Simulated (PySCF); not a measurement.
```xyz
28

N     -7.1734    -0.4631     0.7886
C     -5.9388    -0.6229     0.3227
C     -4.7935    -0.0664     0.8570
C     -3.5372    -0.3023     0.2832
C     -2.3337     0.2098     0.7456
C     -1.1151    -0.0676     0.1230
C      0.1240     0.4145     0.5390
C      1.3083     0.1036    -0.1203
C      2.5771     0.5587     0.2531
C      3.7279     0.2182    -0.4392
C      5.0207     0.6480    -0.1039
C      6.1803     0.3176    -0.7835
N      6.3083    -0.4527    -1.8628
H     -7.9650    -0.9050     0.3409
H     -7.3599     0.1058     1.6059
H     -5.8571    -1.2588    -0.5656
H     -4.8661     0.5705     1.7446
H     -3.5024    -0.9457    -0.6055
H     -2.3370     0.8548     1.6305
H     -1.1349    -0.7162    -0.7622
H      0.1669     1.0638     1.4200
H      1.2424    -0.5484    -1.0008
H      2.6636     1.2107     1.1287
H      3.5950    -0.4365    -1.3106
H      5.1420     1.2992     0.7640
H      7.1246     0.7253    -0.4101
H      5.5158    -0.8937    -2.3110
H      7.2173    -0.6212    -2.2716
```

Charge 1, multiplicity 1.

Q: Give the Mulliken and meta-Löwdin atomic charges from PySCF with CAM-B3LYP-D3(BJ)/def2-SVP // PBE0-D3(BJ)/def2-SVP.

A: 
```tsv
atom	Mulliken (e)	meta-Löwdin (e)
N1	-0.04	-0.29
C2	0.06	0.10
C3	-0.03	-0.19
C4	0.05	0.01
C5	-0.02	-0.15
C6	0.06	0.00
C7	-0.02	-0.14
C8	0.06	0.00
C9	-0.03	-0.14
C10	0.06	0.00
C11	-0.04	-0.21
C12	0.06	0.10
N13	-0.05	-0.30
H14	0.17	0.25
H15	0.16	0.25
H16	0.05	0.13
H17	0.02	0.11
H18	0.02	0.11
H19	0.01	0.11
H20	0.02	0.11
H21	0.02	0.11
H22	0.02	0.10
H23	0.02	0.11
H24	0.00	0.09
H25	0.02	0.12
H26	0.06	0.13
H27	0.15	0.24
H28	0.17	0.25
```
